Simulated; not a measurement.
Several starts with the same atoms were relaxed. [C2H3]+. Multiplicity 1 throughout.

Atoms are numbered as in this geometry, which each start damages in one way:

```xyz
5

C      0.7908    -0.1092     0.0337
C     -0.4295     0.0691    -0.0176
H      1.8481    -0.2734     0.0768
H     -0.9961     1.0142    -0.0159
H     -1.2133    -0.7007    -0.0769
```
Charge +1, spin multiplicity 1.

The numbers are results of Hartree-Fock/def2-TZVP, restricted, not measurements.

```json
[
 {"": "A", "start": "bond C2-H4 stretched by 1.4 A", "first stationary point": "minimum", "final structure": "same bonds", "point group": "C2v", "ΔE (kcal/mol)": "0.0"},
 {"": "B", "start": "every atom displaced at random, sigma 0.40 A", "first stationary point": "minimum", "final structure": "same bonds", "point group": "C2v", "ΔE (kcal/mol)": "0.0"},
 {"": "C", "start": "every atom displaced at random, sigma 0.10 A", "first stationary point": "minimum", "final structure": "same bonds", "point group": "C2v", "ΔE (kcal/mol)": "0.0"},
 {"": "D", "start": "all coordinates scaled by 1.25", "first stationary point": "minimum", "final structure": "same bonds", "point group": "C2v", "ΔE (kcal/mol)": "0.0"},
 {"": "E", "start": "all coordinates scaled by 0.88", "first stationary point": "minimum", "final structure": "same bonds", "point group": "C2v", "ΔE (kcal/mol)": "0.0"},
 {"": "F", "start": "every atom displaced at random, sigma 0.20 A", "first stationary point": "minimum", "final structure": "same bonds", "point group": "C2v", "ΔE (kcal/mol)": "0.0"},
 {"": "G", "start": "bond C2-H5 stretched by 1.4 A", "first stationary point": "minimum", "final structure": "same bonds", "point group": "C2v", "ΔE (kcal/mol)": "0.0"}
]
```

ΔE is the electronic energy of the final structure above the lowest one found. Bonds are judged by distance (1.2 times the sum of covalent radii, 1.32 for bridging hydrogen, 1.5 where pieces are held stiffly; atoms across a flat four-ring of two O, N, S or halogen bridges, and doubly bridged s-block atoms, are not joined). A few starts can't show that the lowest structure is among them.
B: The multiplicity was held at 1; other spin states were not compared, and one may lie lower.
